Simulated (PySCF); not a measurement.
Species: CH2BOH, CH3BO.
Numbering: `[CH2:1]=[B:2][OH:3]` (hydrogens: H4, H5 on C1; H6 on O3)

Level of theory: PBE0-D3(BJ)/def2-SVP geometry optimisation, gas phase in PySCF 2.14.0.

**Question.** List the bond lengths and angles at this level.

**Answer.** 
| bond | length (Å) |
| --- | --- |
| C1=B2 | 1.391 |
| B2–O3 | 1.316 |
| C1–H4, C1–H5 | 1.093 |
| O3–H6 | 0.965 |

Bonds in one row agree within 0.01 Å and their mean is given. A selection of angles:
| angle | degrees |
| --- | --- |
| B2–C1–H4 | 121.8 |
| H4–C1–H5 | 116.5 |
| C1–B2–O3 | 178.8 |
| B2–O3–H6 | 114.7 |

O3 (boron-bound oxygen) is bent (angle 114.7°). B2 (boron bonded to C and O) is linear (angle 178.8°).

Point group: Cs (every atom within 0.08 Å of its image). Whether it is a minimum is left open (no frequencies).

---

Compound: C₂AgNOS (singlet state).
Bonds: Ag1–C2, Ag1–N4, C2–O3, N4–C5, C5–S6.

Theory: PySCF 2.14.0, PBE0-D3(BJ)/def2-SVP geometry optimisation, gas phase, def2 core potentials past Kr.

(1) What internal coordinates does the optimisation give?

Results:

(1) 
```csv
bond,length (Å)
Ag1–C2,1.983
Ag1–N4,1.975
C2–O3,1.127
N4–C5,1.189
C5–S6,1.595
```

A selection of angles:
```csv
angle,degrees
C2–Ag1–N4,179.5
Ag1–C2–O3,179.0
Ag1–N4–C5,179.8
N4–C5–S6,180.0
```

The 6 heavy atoms lie on one line within 0.05 Å. Ag1 (silver bonded to C and N) is linear (angle 179.5°).

Stationary, but not proved a minimum.

Cost: of two timed runs behind this (PBE0-D3(BJ)/def2-SVP geometry optimisation; inputs of 6 atoms), the shorter took 4.5 s of wall time and the longer 10 s, on one thread of Intel Xeon Platinum 8488C (where recorded). Some hosts were shared with other jobs.
